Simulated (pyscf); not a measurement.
Structures and frequencies: ωB97X-D3(BJ)/def2-SVP in PySCF. MP2 and CC: frozen core, UHF for open shells. ΔMP2 is the change of the MP2 total energy from the triple- to the quadruple-zeta basis.

SMILES: [O]=[PbH][OH]
```xyz
5

O      0.0802     0.7598     1.3919
Pb    -1.4015     0.1898     0.3255
O     -1.2148    -1.6843    -0.5571
H     -2.9730     0.5529    -0.2988
H     -0.3628    -2.0765    -0.3200
```

Question: What is the homolytic dissociation enthalpy (298 K, CCSD(T)/def2-TZVPP + ΔMP2(QZVPP)) of the H–Pb bond of O=PbH–OH, to [O=Pb–OH]• + H•?

Answer: H–Pb to [O=Pb–OH]• + H•: 33.5 kcal/mol. The radicals are drawn with the spin at the cut bond; how far it spreads was not checked. O=PbH–OH lies 88.8 kcal/mol over its isomer HO–Pb:–OH [singlet] (electronic energy, ωB97M-D3(BJ)/def2-TZVP). Other isomers of [O=Pb–OH]• were not searched in full and may lie lower. The CCSD(T) − MP2 part came from the unnamed code, without density fitting, on the same reference. The frozen core leaves the outer d or s,p core shells of the metals and heavy elements correlated in the MP2 and CC values, and def2-TZVPP describes them poorly, which can shift differences by a few kcal/mol. Elements past Kr carry the def2 core potentials, without spin-orbit coupling.
